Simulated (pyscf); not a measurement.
H₃C–CH(OH)–CH₂–O• (SMILES CC(O)C[O]) → H₃C–CH•–CH₂–O–OH (SMILES C[CH]COO), a group migration (doublet surface; C–O broken, O–O formed). Optimised with ωB97X-D3(BJ)/def2-SVP in PySCF. Energies in eV from the reactant's lowest minimum found.

Small-basis levels: PySCF, no dispersion term, spherical d functions. AM1 to PM7: differences of heats of formation from MOPAC, which are fitted to 298 K values and so differ in kind from electronic energies by zero-point and thermal terms. Open shells are spin-unrestricted. 

| level | barrier | reaction energy |
|---|---|---|
| SVWN5/6-31G* | 2.99 | +2.27 |
| B3LYP/STO-3G | 2.99 | +1.31 |
| B3LYP/LANL2DZ | 3.07 | +2.22 |
| B3LYP/6-31G* | 3.39 | +2.28 |
| M06-2X/6-31G* | 4.00 | +2.39 |
| B3LYP/6-311+G** | 3.33 | +2.34 |
| PM3 | 2.98 | +1.95 |
| ωB97M-D3(BJ)/def2-TZVP | 3.73 | +2.36 |

Against the last row the barrier runs from -0.75 (PM3) to +0.26 eV (M06-2X/6-31G*). ωB97M-D3(BJ)/def2-TZVP has limits of its own. The same reactants have a lower exit, to H₃C–CH•–OH + H₂C=O (no saddle counted: cutting one bond, which may have a small barrier of its own, costs +0.58 eV at ωB97M-D3(BJ)/def2-TZVP, against +3.73 eV here). H₃C–CH(OH)–CH₂–O• lies 0.50 eV over its isomer H₃C–C•(OH)–CH₂–OH (electronic energy, ωB97M-D3(BJ)/def2-TZVP). H₃C–CH•–CH₂–O–OH lies 2.86 eV over its isomer H₃C–C•(OH)–CH₂–OH (electronic energy, ωB97M-D3(BJ)/def2-TZVP). One saddle was located; it need not be the lowest between these sides.
